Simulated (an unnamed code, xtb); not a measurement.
## Ranking isomers of CHF2S−

3 gas-phase structures of CHF2S−, found in a search over its isomers (lower ones may exist). Each was relaxed with GFN2-xTB; where two conformers were screened, the lower at r2SCAN-D4/def2-SVPD is listed:

A. `F[C-](F)S`, a singlet
B. a singlet given by its coordinates
C. `FC(F)[S-]`, a singlet

B (Å):

```xyz
5

C    -1.1137    1.2980   -0.1511
F    -2.2255    0.9358    0.6096
F     1.5841    0.9834    1.3012
S     0.1382    2.1082    0.4398
H    -1.1449    0.7670   -1.0942
```

Close contacts (Å): C1–F2 1.39, C1–S4 1.60, F3–S4 2.02, C1–H5 1.08.

Task: Make a reasoned guess at their ranking by r2SCAN-D4/def2-SVPD single-point energy.

Result: Calculated order at r2SCAN-D4/def2-SVPD: C (0.0), B (28.9), A (47.7) kcal/mol.

Energies above the lowest of each column, in kcal/mol; the last columns are at PBE0-D3(BJ)/def2-SVPD geometries:

```tsv
structure	GFN2-xTB	HF/STO-3G	r2SCAN-D4/def2-SVPD	PBE0-D3(BJ)/def2-SVPD	CCSD(T)/def2-SVPD + ΔMP2/def2-TZVPPD
C	0.0	0.0	0.0	0.0	0.0
B	24.8	91.7	28.9	31.8	29.3
A	36.2	22.6	47.7	48.3	45.2
```

Every level run on C puts it lowest or level with the lowest. Flexible structures stand in one conformer each, not always the lowest. Large T1 diagnostics make some coupled-cluster values less sure. ΔMP2 is the change of the MP2 energy from the smaller to the larger basis.

Programs: unnamed code, xtb 6.7.1.

Wall times with 5 atoms in the input: unnamed code (18 runs), 0.1 to 29 s each. They ran on one thread of Intel Xeon 6975P-C (Granite Rapids). The hosts were shared with other jobs. The unnamed code was a development build.
